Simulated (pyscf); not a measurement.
**Hydrogen abstraction: H₃C–O–O• + hydrogen (H₂) -> H₃C–O–OH + H atom (H•)**

Gas phase, doublet surface, charge 0. Bonds broken: H7–H8. Bonds formed: O3–H7. Optimised with ωB97X-D3(BJ)/def2-SVP in PySCF.

Transition state (Å):

```xyz
8

C     -1.5446     0.2981    -0.2455
O     -0.4876    -0.4207     0.3581
O      0.1660    -1.1449    -0.6152
H     -2.0832     0.7822     0.5819
H     -2.2205    -0.3782    -0.7936
H     -1.1526     1.0688    -0.9351
H      0.9592    -0.4917    -0.9652
H      1.6464     0.2337    -1.3686
```

One imaginary mode, 1725i cm⁻¹; descent along it reached the two sides named.

```tsv
bond	change	reactant side (Å)	saddle	product side
H7–H8	breaks	0.761	1.078	3.0
O3–H7	forms	2.576	1.085	0.969
```

Electronic energies relative to the separated reactants (kJ/mol):

| level | barrier | reaction energy |
|---|---|---|
| ωB97X-D3(BJ)/def2-TZVP | 117.9 | +91.5 |
| PBE/def2-TZVP | 81.3 | +89.7 |
| r²SCAN/def2-TZVP | 88.1 | +96.1 |
| B3LYP-D3(BJ)/def2-TZVP | 100.2 | +100.0 |
| PBE0-D3(BJ)/def2-TZVP | 95.4 | +83.0 |
| M06-2X/def2-TZVP | 109.3 | +78.0 |
| ωB97M-D3(BJ)/def2-TZVP | 110.7 | +83.8 |
| HF/def2-TZVP | 163.2 | +89.1 |

With ωB97M-D3(BJ)/def2-TZVP energies and thermal terms (ideal gas, 1 atm, RRHO with modes under 100 cm⁻¹ raised to 100, one conformer, R ln 2 for chiral ones without a mode under 150 cm⁻¹), in kJ/mol:

```csv
T (K),ΔH‡,ΔG‡,ΔH,ΔG
298,102.1,134.5,+87.3,+89.6
600,100.8,168.1,+88.0,+91.7
900,101.8,201.5,+89.6,+93.3
1200,103.8,234.5,+91.7,+94.2
```

At PBE, r²SCAN this geometry lies under the product side: in single points on another level's saddle the reverse barrier vanishes, and the forward threshold there is about the reaction energy. H₃C–O–O• lies 205.7 kJ/mol over its isomer HO–CH•–OH (electronic energy, ωB97M-D3(BJ)/def2-TZVP). H₃C–O–OH lies 266.1 kJ/mol over its isomer HO–CH₂–OH (electronic energy, ωB97M-D3(BJ)/def2-TZVP). This is the saddle that the search found; another between the same sides may lie lower. The angle at the transferred H is 173°.
